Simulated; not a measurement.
Job for the program: R-CCSD(T)/aug-cc-pVTZ on CHN (SMILES C#N) with ghost functions, monomers drawn apart or pushed together.

Input:
```yaml
crystal:
  periodic: [false, false, false]
  atoms:
    - {symbol: C, position_ang: [0.37778529, 1.53987881, 3.71119089]}
    - {symbol: N, position_ang: [0.27136178, 0.91264654, 2.76208977]}
    - {symbol: H, position_ang: [0.47724207, 2.12586760, 4.59779242]}
basis:
  gaussian:
    orbitals: aug-cc-pVTZ
    ghost_atoms:
      - {symbol: F, position_ang: [-0.04811267, -0.99302390, -0.13729845]}
      - {symbol: H, position_ang: [0.03747627, -0.48044510, 0.64394619]}
magnetization: {spin_polarized: false}
correlation: {method: ccsd_t, electrons: outside_noble_gas}
scf: {lower_state_search: off}
```

Give the final energy of this run.

-93.2808 hartree (reference determinant -92.9105, T1 diagnostic 0.014).

How many basis functions does it have, and what does it roughly cost on one machine?

184 functions; about 20 core-seconds (a rough figure).
